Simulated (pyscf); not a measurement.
Thermochemistry of product channels of F–N•–F + F–Si:–F [singlet] on the doublet surface, in kcal/mol, from ωB97M-D3(BJ)/def2-TZVP energies (ideal gas, 1 atm, RRHO with modes under 100 cm⁻¹ raised to 100, one conformer, R ln 2 for chiral ones without a mode under 150 cm⁻¹). Optimised with ωB97X-D3(BJ)/def2-SVP in PySCF.

```tsv
products	ΔE	ΔH(298 K)	ΔG(298 K)	ΔG(600 K)
F–N(F)–Si•(F)–F	-10.0	-8.3	+3.0	+14.1
F–Si•(F)–F + :N–F [triplet]	___	-32.2	-31.6	-31.0
:N–Si(F)(F)–F [triplet] + F•	___	-32.2	-28.9	-26.0
F–N•–Si(F)(F)–F	-104.5	-102.6	-91.2	-80.0
F• + F–N=Si(F)–F	+33.2	+33.9	+36.6	+38.9
```

Q: Fill in the missing entries.

A: 
- F–Si•(F)–F + :N–F [triplet], ΔE: -32.4
- :N–Si(F)(F)–F [triplet] + F•, ΔE: -32.6

These are energies of the channels, which say nothing of barriers. Left out: orbital degeneracy and the spin-orbit lowering of F.
